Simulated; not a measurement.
**P$_{2}$H⁺, singlet: the ladder up to RCCSDTQ**

Geometry: that of the P2H, doublet, kept fixed.

```
atom   x (Å)    y (Å)    z (Å)
   P  0.0000  -0.0767   0.9739
   P  0.0000   0.0334  -1.0140
   H  0.0000   1.3332   1.2319
```

Basis cc-pVDZ. Correlated methods freeze the noble-gas cores, which leaves 10 electrons in 31 orbitals. R marks a restricted (for open shells ROHF) determinant, U an unrestricted one. Active spaces: valence = (10e, 9o) chosen from the atoms' valence shells.

Full CI isn't at hand for all of this; RCCSDTQ serves as the reference, and is uncertain by about the last step of the cluster series. The frozen core follows each run's orbitals, which can shift R against U totals by a few meV.

Unrestricted rows (U) aren't spin-pure: their determinants' ⟨S²⟩ exceeds S(S+1) by up to 0.97, so they mix in states of higher spin. Coupled cluster chose its determinant by trial CCSD, here up to 0.07 eV above the lowest Hartree–Fock solution of its kind.

The UHF ⟨S²⟩ is 0.968, the ⟨S²⟩ of the determinant under UCCSD is 0.638 and the T1 diagnostic (RCCSD) is 0.0499. The largest doubles amplitude (RCCSD) is 0.156.

Q: From what is known of these methods and the diagnostics, rank them by the size of their error in total energy against RCCSDTQ in cc-pVDZ, smallest first (an estimate: the text doesn't fix the numbers).
A. UCCSDT(Q)
B. MRCISD+Q (valence space)
C. UCCSD
D. RCCSDT
E. CISD

A: B (0.0 kJ/mol), A (2.1 kJ/mol), D (3.7 kJ/mol), C (46.0 kJ/mol), E (109.0 kJ/mol).

All errors are against RCCSDTQ in cc-pVDZ. Below it: UCCSDT(Q). Within each family the higher level lies nearer, as is usual though not guaranteed.

Natural occupations of CASSCF (valence space) about the gap: 1.989 1.978 1.958 1.910 1.891 0.115 0.099 0.033 0.026; effectively unpaired electrons, Σ n²(2−n)², 0.17.

Run times: 80 timed runs behind this (inputs of 3 atoms) took 0.39 s to 2.4 min of wall time each (median 3.2 s), on 1 to 2 threads of AMD EPYC 7R13, plus one NVIDIA H100 GPU for 8 of the runs. Of these: CCSD(T)/cc-pVDZ (8 runs), 0.94 to 12 s each on one thread; CCSDT(Q)/cc-pVDZ (8 runs), 2.9 to 25 s each on one thread; CCSDTQ/cc-pVDZ (8 runs), 7 s to 2.4 min each on one NVIDIA H100 GPU, with 2 threads. This isn't a like-for-like benchmark. The hosts and some GPUs were shared, and the program was a development build.
